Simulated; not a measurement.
One group Y is varied and pulled off as a radical: Y-SnCl3. Gas-phase values, no solvent. Each species was relaxed from one start; no search for lower structures was made at this level. In the def2 sets, heavy atoms carry core potentials. Strings in code marks are SMILES.

Quantity: electronic energy of homolysis of the metal–ligand bond (relaxed doublet parts, no counterpoise, zero-point or spin–orbit term), in kcal/mol.

A: n-butyl: `[Cl][Sn]([Cl])([Cl])[CH2]CCC` (C–C–C–C torsion 180°, C–C–C–Sn torsion -180°)
B: isopropyl: `C[CH](C)[Sn]([Cl])([Cl])[Cl]`
C: phenyl: `[Cl][Sn]([Cl])([Cl])[c]1ccccc1`
D: 2,2,2-trifluoroethyl: `FC(F)(F)[CH2][Sn]([Cl])([Cl])[Cl]`
E: vinyl: `C=[CH][Sn]([Cl])([Cl])[Cl]`
F: ethyl: `C[CH2][Sn]([Cl])([Cl])[Cl]`

Rank these by electronic energy of homolysis of the metal–ligand bond (relaxed doublet parts, no counterpoise, zero-point or spin–orbit term) (lowest first), as PBE-D3(BJ)/def2-TZVP // PBE0-D3(BJ)/def2-SVP gives it.

B (59.7 kcal/mol), D (61.3 kcal/mol), F (62.7 kcal/mol), A (63.6 kcal/mol), E (70.6 kcal/mol), C (71.7 kcal/mol)
